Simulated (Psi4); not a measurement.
# SiCl (SMILES [Si]Cl): UHF/aug-cc-pVTZ

What is the vertical doublet–quartet gap of SiCl at UHF/aug-cc-pVTZ? 

The results are computed with Psi4 1.11.

4 further runs of the same task are left out: 2 that didn't finish, 2 set aside as unsound or not needed.

## (1) The system as given

The species is SiCl (2 atoms), meant as a doublet with charge 0. As SMILES, `[Si]Cl`. Geometry: relaxed at PBE0-D4/def2-TZVP.

Bond lengths: Si1–Cl2 2.067 Å.

## (2) A single-point energy at UHF/aug-cc-pVTZ

Input file clsi.xyz:

```xyz
2
ClSi
Si     0.881810    -0.293660     0.452120
Cl    -0.881810     0.293660    -0.452120
```

Input file calc.py:

```python
import psi4

psi4.set_memory(1600000000)
psi4.set_num_threads(1)
psi4.core.set_output_file('clsi.out', False)

with open('clsi.xyz') as f:
    atoms = ''.join(f.readlines()[2:])
m = psi4.geometry('0 2\n' + atoms + 'symmetry c1\nno_reorient\nno_com')

psi4.set_options({
    'reference': 'uhf',
    'puream': True,
    'e_convergence': 1e-09,
    'd_convergence': 1e-08,
    'scf_type': 'pk',
    'maxiter': 100,
})

energy_value, wavefunction = psi4.energy('hf/aug-cc-pVTZ', molecule=m, return_wfn=True)
print('E =', round(energy_value, 9))
for k, v in sorted(psi4.core.scalar_variables().items()):
    print(f'{k:45s} {v:18.10f}')
```

The run is started by

```
$ python calc.py
```

clsi.out:

```text
[...]
  Running in c1 symmetry.
[...]
  Nuclear repulsion =   60.927613994992669
[...]
  Multiplicity = 2
[...]
  Nalpha       = 16
  Nbeta        = 15
[...]
    Number of basis functions: 100
[...]
   @UHF iter   1:  -748.43559497139108   -5.36223e-01   1.66688e-03 ADIIS/DIIS
[...]
   @UHF iter  13:  -748.45408131944771   -8.29914e-12   5.34916e-09 DIIS
[...]
   @S^2 Observed:                7.754496364E-01
[...]
    Orbital Energies [Eh]
    ---------------------
    Alpha Occupied:
       1A   -104.839741     2A    -68.844883     3A    -10.565830
       4A     -8.032241     5A     -8.031864     6A     -8.030880
       7A     -6.187412     8A     -4.296978     9A     -4.286298
      10A     -4.285564    11A     -1.106492    12A     -0.657451
      13A     -0.503109    14A     -0.485023    15A     -0.448120
      16A     -0.290121
    Alpha Virtual:
      17A     -0.001664    18A      0.046404    19A      0.060955
      20A      0.065356    21A      0.074297    22A      0.112298
      23A      0.135426    24A      0.137723    25A      0.139910
[...]
  @UHF Final Energy:  -748.45408131944771
   => Energetics <=
    Nuclear Repulsion Energy =             60.9276139949926687
    One-Electron Energy =               -1157.4311694196924236
    Two-Electron Energy =                 348.0494741052519885
    Total Energy =                       -748.4540813194477096
  UHF NO Occupations:
  HONO-2 :   14  A 1.9994954
  HONO-1 :   15  A 1.9878937
[...]
 Multipole Moments:
 ------------------------------------------------------------------------------------
     Multipole            Electronic (a.u.)      Nuclear  (a.u.)        Total (a.u.)
 ------------------------------------------------------------------------------------
 L = 1.  Multiply by 2.5417464519 to convert [e a0] to [Debye]
 Dipole X            :          5.3391520           -4.9991382            0.3400138
 Dipole Y            :         -1.7780422            1.6648109           -0.1132313
 Dipole Z            :          2.7374802           -2.5631489            0.1743313
 Magnitude           :                                                    0.3985249
[...]
```

On the terminal:

```text
E = -748.454081319
CURRENT ENERGY                                   -748.4540813194
CURRENT REFERENCE ENERGY                         -748.4540813194
DD SOLVATION ENERGY                                 0.0000000000
HF KINETIC ENERGY                                 748.4490709051
HF POTENTIAL ENERGY                             -1496.9031522245
HF TOTAL ENERGY                                  -748.4540813194
HF VIRIAL RATIO                                     2.0000066944
NUCLEAR REPULSION ENERGY                           60.9276139950
ONE-ELECTRON ENERGY                             -1157.4311694197
PCM POLARIZATION ENERGY                             0.0000000000
PE ENERGY                                           0.0000000000
SCF ITERATION ENERGY                             -748.4540813194
SCF ITERATIONS                                     13.0000000000
SCF TOTAL ENERGY                                 -748.4540813194
TWO-ELECTRON ENERGY                               348.0494741053
```

Wall time 8.4 s (1 thread of Intel Xeon Platinum 8488C (Sapphire Rapids), shared host); peak memory 0.58 GiB.

## (3) The quartet: energy and forces at UHF/aug-cc-pVTZ

Input file calc.inp:

```
memory 1.6 GB

molecule system {
  0 4
  Si     1.66637939    -0.55493697     0.85438298
  Cl    -1.66637939     0.55493697    -0.85438298
  units bohr
  symmetry c1
  no_reorient
  no_com
}

set basis aug-cc-pVTZ
set reference uhf
set puream true
set e_convergence 1e-09
set d_convergence 1e-08
set scf_type pk
set maxiter 100

energy_value, wavefunction = gradient("scf", return_wfn=True)
oeprop(wavefunction, "MULLIKEN_CHARGES", "MAYER_INDICES", "DIPOLE")
```

The run is started by

```
$ psi4 -i calc.inp -o calc.out -n 1
```

calc.out, shortened:

```text
[...]
  Running in c1 symmetry.
[...]
  Nuclear repulsion =   60.927614098545575
[...]
  Multiplicity = 4
[...]
  Nalpha       = 17
  Nbeta        = 14
[...]
    Number of basis functions: 100
[...]
   @UHF iter   1:  -748.34327614037022   -4.43904e-01   1.76790e-03 ADIIS/DIIS
[...]
   @UHF iter  13:  -748.37740307876493   -8.41283e-12   4.43290e-09 DIIS
[...]
   @S^2 Observed:                3.754486620E+00
[...]
  @UHF Final Energy:  -748.37740307876493
   => Energetics <=
    Nuclear Repulsion Energy =             60.9276140985455754
    One-Electron Energy =               -1156.9507713941623024
    Two-Electron Energy =                 347.6457542168517421
    Total Energy =                       -748.3774030787650418
  UHF NO Occupations:
  HONO-2 :   15  A 1.0000000
  HONO-1 :   16  A 1.0000000
[...]
  -Total Gradient:
     Atom            X                  Y                   Z
    ------   -----------------  -----------------  -----------------
       1        0.001233540239    -0.000410793057     0.000632458488
       2       -0.001233540238     0.000410793057    -0.000632458485
[...]
 Multipole Moments:
 ------------------------------------------------------------------------------------
     Multipole            Electronic (a.u.)      Nuclear  (a.u.)        Total (a.u.)
 ------------------------------------------------------------------------------------
 L = 1.  Multiply by 2.5417464519 to convert [e a0] to [Debye]
 Dipole X            :          5.4388209           -4.9991382            0.4396827
 Dipole Y            :         -1.8112339            1.6648109           -0.1464230
 Dipole Z            :          2.7885823           -2.5631489            0.2254333
 Magnitude           :                                                    0.5153453
[...]
  Mulliken Charges: (a.u.)
   Center  Symbol    Alpha    Beta     Spin     Total
       1    SI     8.26421  5.47190  2.79232  0.26389
       2    CL     8.73579  8.52810  0.20768 -0.26389
   Total alpha = 17.00000, Total beta = 14.00000, Total charge = -0.00000
  Mayer Bond Indices:
  Total Bond Index:
  Irrep: 1 Size: 2 x 2
                 1                   2
[...]
```

It took 30 s on 1 thread of Intel Xeon Platinum 8488C (Sapphire Rapids), shared host; peak memory 0.58 GiB.

## (4) Results

At UHF/aug-cc-pVTZ:

| quantity | value |
| --- | --- |
| doublet: total energy | -748.45408 Eh |
| doublet: dipole moment | 1.01 D |
| doublet: HOMO energy (highest over α and β) | -7.89 eV |
| doublet: LUMO energy (lowest over α and β) | -0.05 eV |
| doublet: ⟨S²⟩ | 0.775 |
| quartet: total energy | -748.37740 Eh |
| quartet: dipole moment | 1.31 D |
| quartet: HOMO energy (highest over α and β) | -8.82 eV |
| quartet: LUMO energy (lowest over α and β) | -1.52 eV |
| quartet: ⟨S²⟩ | 3.754 |
| quartet: largest force on an atom | 0.074 eV/Å |
| vertical energy of the quartet above the doublet | 2.087 eV |

What this shows: At this shape the quartet lies 2.09 eV (48 kcal/mol) above the doublet.
